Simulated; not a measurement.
bcc Ti (high-temperature phase) was calculated with PBE (plane waves, PAW).

Settings: plane-wave cutoff 500 eV, no spin polarisation, scalar-relativistic PAW data made under PBE.

Computed at the level's own relaxed cell.

Q: Give the computed equilibrium volume per atom and equilibrium lattice constant a.

A: 
* **equilibrium volume per atom**: 17.32 Å³/atom
* **equilibrium lattice constant a**: 3.260 Å

Note: symmetry holds this phase in the static calculation, where it need not be a minimum; held by symmetry at 0 K, a high-temperature phase can be a saddle point.

The computed numbers hold no vibrational or temperature effects.

The result took about 24 core-seconds (a rough figure).
